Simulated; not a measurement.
**Nudged elastic band run: BFH7N**

input.yaml

```yaml
crystal:
  periodic: [false, false, false]
  atoms:
    - { symbol: B, position_ang: [-0.624284, -0.125548, -0.679881] }
    - { symbol: H, position_ang: [0.021414, 0.839936, -1.149218] }
    - { symbol: H, position_ang: [-0.25142, -1.201359, -1.134009] }
    - { symbol: H, position_ang: [-1.821656, 0.093337, -0.822216] }
    - { symbol: H, position_ang: [0.755969, -0.07943, 0.990565] }
    - { symbol: "N", position_ang: [-0.280156, -0.138992, 0.910011] }
    - { symbol: H, position_ang: [1.363351, 0.537545, -0.737767] }
    - { symbol: F, position_ang: [2.134085, 0.410223, -0.15821] }
    - { symbol: H, position_ang: [-0.611191, -0.998549, 1.368471] }
    - { symbol: H, position_ang: [-0.686212, 0.662738, 1.412153] }
basis:
  gaussian: { orbitals: def2-SVP }
hamiltonian:
  xc: pbe
  dispersion: d4
neb:
  order_check: false
  images: 5
  f_tol: 0.05
  max_iterations: 60
  final_atoms:
    - { symbol: B, position_ang: [-0.96862811, -0.93631568, -0.37632405] }
    - { symbol: H, position_ang: [0.90293273, 2.55177158, -0.59702351] }
    - { symbol: H, position_ang: [-0.93941598, -2.1480728, -0.43251771] }
    - { symbol: H, position_ang: [-1.24384387, -0.23560841, -1.32614085] }
    - { symbol: H, position_ang: [1.07385272, -0.31765468, 0.16778459] }
    - { symbol: "N", position_ang: [-0.64056266, -0.31153253, 0.84690853] }
    - { symbol: H, position_ang: [1.21464664, 1.84740254, -0.60641537] }
    - { symbol: F, position_ang: [1.85074085, -0.31471302, -0.3849284] }
    - { symbol: H, position_ang: [-0.51343853, -0.83268148, 1.71805113] }
    - { symbol: H, position_ang: [-0.73638379, 0.6973055, 0.99050464] }
  initial_path:
    images:
      - { positions_ang: [[-0.624284, -0.125548, -0.679881], [0.021414, 0.839936, -1.149218], [-0.25142, -1.201359, -1.134009], [-1.821656, 0.093337, -0.822216], [0.755969, -0.07943, 0.990565], [-0.280156, -0.138992, 0.910011], [1.363351, 0.537545, -0.737767], [2.134085, 0.410223, -0.15821], [-0.611191, -0.998549, 1.368471], [-0.686212, 0.662738, 1.412153]] }
      - { positions_ang: [[-0.66469154, -0.15544758, -0.70093383], [0.16957551, 0.69500698, -1.23397213], [-0.43418591, -1.23966386, -1.13229782], [-1.75574678, 0.24199334, -0.84641423], [0.83334176, 0.02859302, 0.94523188], [-0.27245943, -0.16388123, 0.93675808], [1.30941437, 0.55202564, -0.75189409], [2.05512946, 0.50493119, -0.03830503], [-0.50566068, -1.0460411, 1.37300948], [-0.73481676, 0.58238461, 1.44871669]] }
      - { positions_ang: [[-0.70509907, -0.18534717, -0.72198666], [0.31773702, 0.55007795, -1.31872627], [-0.61695182, -1.27796872, -1.13058664], [-1.68983755, 0.39064968, -0.87061247], [0.91071451, 0.13661604, 0.89989876], [-0.26476286, -0.18877045, 0.96350516], [1.25547773, 0.56650628, -0.76602118], [1.97617392, 0.59963939, 0.08159994], [-0.40013037, -1.09353321, 1.37754797], [-0.78342151, 0.50203121, 1.48528038]] }
      - { positions_ang: [[-0.74550661, -0.21524675, -0.74303949], [0.46589853, 0.40514893, -1.4034804], [-0.79971774, -1.31627358, -1.12887547], [-1.62392833, 0.53930601, -0.8948107], [0.98808727, 0.24463907, 0.85456564], [-0.25706629, -0.21365968, 0.99025225], [1.2015411, 0.58098691, -0.78014826], [1.89721838, 0.69434758, 0.20150492], [-0.29460005, -1.14102531, 1.38208645], [-0.83202627, 0.42167782, 1.52184406]] }
      - { positions_ang: [[-0.81988044, -0.45560306, -0.62080101], [0.6115766, 1.12068981, -1.13466144], [-0.84628382, -1.59353999, -0.89675621], [-1.49723351, 0.2810012, -1.03858742], [1.01667575, 0.05720782, 0.62563863], [-0.38489841, -0.24628396, 0.94247101], [1.20590961, 1.00312546, -0.7222373], [1.88172587, 0.35799405, 0.00602715], [-0.36754621, -1.03824404, 1.49407468], [-0.80014544, 0.51355371, 1.34473092]] }
      - { positions_ang: [[-0.89425428, -0.69595937, -0.49856253], [0.75725466, 1.83623069, -0.86584248], [-0.8928499, -1.8708064, -0.66463696], [-1.37053869, 0.0226964, -1.18236413], [1.04526424, -0.13022343, 0.39671161], [-0.51273054, -0.27890825, 0.89468977], [1.21027813, 1.425264, -0.66432634], [1.86623336, 0.02164051, -0.18945062], [-0.44049237, -0.93546276, 1.60606291], [-0.76826462, 0.60542961, 1.16761778]] }
      - { positions_ang: [[-0.96862811, -0.93631568, -0.37632405], [0.90293273, 2.55177158, -0.59702351], [-0.93941598, -2.1480728, -0.43251771], [-1.24384387, -0.23560841, -1.32614085], [1.07385272, -0.31765468, 0.16778459], [-0.64056266, -0.31153253, 0.84690853], [1.21464664, 1.84740254, -0.60641537], [1.85074085, -0.31471302, -0.3849284], [-0.51343853, -0.83268148, 1.71805113], [-0.73638379, 0.6973055, 0.99050464]] }
```

Command:

```bash
$ dft run input.yaml --threads 2 --pin off --max-ram 3072MiB --backend cpu --events-out ev --progress --plain --runs-dir out
```

Output, in part (warnings, iteration lines, the closing report on the highest movable image, with atoms numbered from 0):

```
NEB end point (image 0): max|allowed force component| = 2.383e-2 eV/Å (the criterion of neb.relax_end_points is 1.000e-2)
NEB end point (image 6): max|allowed force component| = 1.964e-2 eV/Å (the criterion of neb.relax_end_points is 1.000e-2)
NEB iter   1: max|band force component| = 6.180e0 eV/Å  barrier→ = 3.3992 eV  barrier← = 2.9990 eV  Δτ_max = 0.2000 Å  (177 SCF iters)
NEB iter   2: max|band force component| = 2.826e0 eV/Å  barrier→ = 1.7942 eV  barrier← = 1.3941 eV  Δτ_max = 0.2000 Å  (162 SCF iters)
NEB iter   3: max|band force component| = 3.122e0 eV/Å  barrier→ = 1.4196 eV  barrier← = 1.0195 eV  Δτ_max = 0.1006 Å  (161 SCF iters)
NEB iter   4: max|band force component| = 2.178e0 eV/Å  barrier→ = 1.5781 eV  barrier← = 1.1780 eV  Δτ_max = 0.2000 Å  (141 SCF iters)
NEB iter   5: max|band force component| = 6.859e0 eV/Å  barrier→ = 2.0055 eV  barrier← = 1.6054 eV  Δτ_max = 0.0993 Å  (157 SCF iters)
NEB iter   6: max|band force component| = 2.753e0 eV/Å  barrier→ = 1.7256 eV  barrier← = 1.3255 eV  Δτ_max = 0.2000 Å  (153 SCF iters)
NEB iter   7: max|band force component| = 2.471e0 eV/Å  barrier→ = 1.6412 eV  barrier← = 1.2411 eV  Δτ_max = 0.1015 Å  (151 SCF iters)
NEB iter   8: max|band force component| = 1.995e0 eV/Å  barrier→ = 1.6709 eV  barrier← = 1.2708 eV  Δτ_max = 0.1002 Å  (141 SCF iters)
NEB iter   9: max|band force component| = 1.190e0 eV/Å  barrier→ = 1.4421 eV  barrier← = 1.0420 eV  Δτ_max = 0.1011 Å  (149 SCF iters)
NEB iter  10: max|band force component| = 2.585e0 eV/Å  barrier→ = 1.1155 eV  barrier← = 0.7154 eV  Δτ_max = 0.0502 Å  (144 SCF iters)
NEB iter  11: max|band force component| = 1.077e0 eV/Å  barrier→ = 0.9611 eV  barrier← = 0.5610 eV  Δτ_max = 0.1000 Å  (142 SCF iters)
NEB iter  12: max|band force component| = 1.448e0 eV/Å  barrier→ = 0.7762 eV  barrier← = 0.3761 eV  Δτ_max = 0.0501 Å  (141 SCF iters)
NEB iter  13: max|band force component| = 9.203e-1 eV/Å  barrier→ = 0.7537 eV  barrier← = 0.3536 eV  CI = image 1  Δτ_max = 0.1013 Å  (146 SCF iters)
NEB iter  14: max|band force component| = 9.016e-1 eV/Å  barrier→ = 0.7566 eV  barrier← = 0.3565 eV  CI = image 1  Δτ_max = 0.1019 Å  (144 SCF iters)
NEB iter  15: max|band force component| = 8.079e-1 eV/Å  barrier→ = 0.8800 eV  barrier← = 0.4799 eV  CI = image 1  Δτ_max = 0.1000 Å  (143 SCF iters)
NEB iter  16: max|band force component| = 5.722e-1 eV/Å  barrier→ = 0.8632 eV  barrier← = 0.4631 eV  CI = image 1  Δτ_max = 0.0996 Å  (144 SCF iters)
NEB iter  17: max|band force component| = 3.065e-1 eV/Å  barrier→ = 0.8457 eV  barrier← = 0.4456 eV  CI = image 1  Δτ_max = 0.0998 Å  (143 SCF iters)
NEB iter  18: max|band force component| = 3.015e-1 eV/Å  barrier→ = 0.8520 eV  barrier← = 0.4519 eV  CI = image 1  Δτ_max = 0.0499 Å  (144 SCF iters)
NEB iter  19: max|band force component| = 1.178e-1 eV/Å  barrier→ = 0.8418 eV  barrier← = 0.4417 eV  CI = image 1  Δτ_max = 0.0978 Å  (139 SCF iters)
NEB iter  20: max|band force component| = 6.668e-2 eV/Å  barrier→ = 0.8393 eV  barrier← = 0.4391 eV  CI = image 1  Δτ_max = 0.0323 Å  (148 SCF iters)
NEB iter  21: max|band force component| = 3.324e-2 eV/Å  barrier→ = 0.8383 eV  barrier← = 0.4382 eV  CI = image 1  Δτ_max = 0.0000 Å  (271 SCF iters)
Total energy: -4987.16749198 eV, -183.2750249068 hartree
Atom 0 at    -0.648218    -0.205206    -0.563248 Å, force     0.023510     0.003167    -0.008420 eV/Å
Atom 1 at     0.243612     0.608487    -1.374877 Å, force     0.002931     0.007972     0.006464 eV/Å
Atom 2 at    -0.505772    -1.284234    -1.106357 Å, force     0.004586     0.002597     0.006518 eV/Å
Atom 3 at    -1.576282     0.502956    -0.921956 Å, force    -0.001609    -0.006247    -0.002595 eV/Å
Atom 4 at     1.054126     0.211293     0.778300 Å, force     0.022987     0.004926    -0.009608 eV/Å
Atom 5 at    -0.286388    -0.175641     0.914417 Å, force    -0.003183    -0.008088     0.004653 eV/Å
Atom 6 at     0.909481     0.513331    -0.840605 Å, force    -0.033576    -0.008322    -0.007151 eV/Å
Atom 7 at     1.966744     0.477028     0.281420 Å, force    -0.017935    -0.005700     0.016069 eV/Å
Atom 8 at    -0.301546    -1.105505     1.346639 Å, force    -0.010964    -0.001420    -0.007780 eV/Å
Atom 9 at    -0.855858     0.457392     1.486165 Å, force     0.013253     0.011116     0.001851 eV/Å
Dipole moment:    -0.342947    -0.047721     0.357593 e Å
```

The forces met the threshold. A vibrational analysis at the climbing image gives one clearly imaginary mode, 449i cm⁻¹: a first-order saddle point. The orbitals stay closed-shell, which can raise the energy where a bond breaks towards radicals; this wasn't checked here.

Final band (atoms are numbered from 1 in the order of the input):

```csv
image,path coordinate (Å),energy (kcal/mol),B1–H2 (Å),H5–N6 (Å),H7–F8 (Å)
0,0.00,0.0,1.25,1.04,0.97
1,1.15,19.3,1.45,1.40,1.54
2,2.21,12.4,2.41,1.80,2.12
3,3.27,10.7,3.33,1.85,2.23
4,4.33,10.0,3.87,1.86,2.25
5,5.39,9.5,3.99,1.86,2.26
6,6.45,9.2,3.96,1.84,2.26
```

Run time: 42 s on 2 threads of AMD EPYC 9B45 (Zen 5), on a shared host, peak memory 0.16 GiB.
